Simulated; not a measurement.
# Reading a saddle point

A first-order saddle point of Si2H6O, singlet, PBE0-D4/def2-TZVP, with one imaginary mode of 1526i cm⁻¹:

Si1  (-0.756, -0.689, -0.135)
O2  (0.759, -1.731, 0.383)
H3  (-0.090, -2.141, -0.458)
H4  (-1.500, -0.565, 1.164)
Si5  (0.108, 1.466, -0.484)
H6  (0.624, -2.179, 1.229)
H7  (-1.025, 2.401, -0.730)
H8  (0.875, 1.944, 0.701)
H9  (1.005, 1.496, -1.670)
(Å)

Program: an electronic-structure code. Basis: def2-TZVPP and def2-QZVPP. Cores are frozen in the correlated methods. Extrapolation: Hartree–Fock as exp(−7.88 √X), correlation as X^−2.97.

(1) Which contacts change along the imaginary mode, and what lies on either side? (A judgement: the text doesn't fix the answer.)

(2) Which side is lower, and how far does the saddle lie above each? (An estimate is asked for; the value comes from the calculation.)

T1 diagnostic: at most 0.016. The restricted Hartree–Fock reference is unstable towards an unrestricted one at one or more of these structures.

## Answers

(1) By the calculation: The step is Si₂H₆O ([OH][SiH2][SiH3]) → Si₂H₄ ([SiH][SiH3]) + H₂O (still joined by a long Si–O bond), with the molecules in contact on both sides. Shortening one way: O2–H3; lengthening the same way: Si1–O2, Si1–H3.
```csv
pair,one side (Å),saddle (Å),other side (Å)
O2–H3,2.60,1.26,0.96
Si1–O2,1.65,1.91,2.06
Si1–H3,1.49,1.63,2.58
```

(2) By the calculation: The side with Si1–O2, Si1–H3 short is lower by 56.00 kcal/mol; the saddle lies 79.68 kcal/mol above it and 23.68 kcal/mol above the other (CCSD(T) at an estimated basis limit (MP2 extrapolated from triple and quadruple zeta, plus CCSD(T) − MP2 in triple zeta); electronic energies).

Losses and insertions of silylenes and their heavier kin drive the gas-phase chemistry of silicon and germanium vapour deposition.

Labels in which every atom is bracketed show which atoms are joined, not bond orders.

For scale, one of the runs: CCSD(T)/def2-TZVPP, 199 basis functions, launched by `dft run in.yaml --threads 2 --pin off --events-out ev --progress --plain --max-ram 4352MiB`. Time: 25 s of wall clock on 2 CPU threads of an Intel Xeon 6975P-C; the host was shared. Peak host memory: 2.4 GiB.
